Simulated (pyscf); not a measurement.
ethane (H₃C–CH₃) + •H₂Si–Cl → H₃C–SiH₂–Cl + methyl (CH₃•), a substitution at C (doublet surface; C–C broken, C–Si formed). PySCF, gas phase, ωB97X-D3(BJ)/def2-SVP geometries. Energies in kcal/mol from the separated reactants.

Small-basis levels: PySCF, no dispersion term, spherical d functions. Open shells are spin-unrestricted. 

### Question
In single points HF/6-31G* puts the saddle at 59.8 kcal/mol and the reaction energy at -0.6 kcal/mol. Should these be trusted to within a few kcal/mol? Compare with ωB97M-D3(BJ)/def2-TZVP.

### Answer
ωB97M-D3(BJ)/def2-TZVP gives ΔE‡ = 43.1 kcal/mol and ΔE = +1.5 kcal/mol. HF/6-31G* lies 16.8 kcal/mol over it in the barrier and 2.1 kcal/mol under it in the reaction energy, so on this step it does not hold to within 3.0 kcal/mol. ωB97M-D3(BJ)/def2-TZVP has limits of its own. One saddle was located; it need not be the lowest between these sides. The angle at the attacked C is 177°.
